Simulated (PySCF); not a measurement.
B (SMILES [B-]), charge -1, triplet (a gas-phase anion, which may not be bound at this level).

PySCF was given this input:
```python
from pyscf import gto, scf

mol = gto.Mole()
mol.atom = '''
    B     0.000000    0.000000    0.000000
'''
mol.basis = 'cc-pvtz'
mol.charge = -1
mol.spin = 2
mol.verbose = 4
mol.build()

mf = scf.ROHF(mol)
mf.kernel()
mf.analyze()
```

Task: Predict the number of basis functions from HF/cc-pVTZ in PySCF.

Result: 30

Task: Estimate the total energy that HF/cc-pVTZ returns for this input.

Result: -24.506989 Ha

A gas-phase anion may not be bound at this level; its values then depend on the basis.

These values belong to the state on which the SCF converged, which isn't shown to be the lowest.
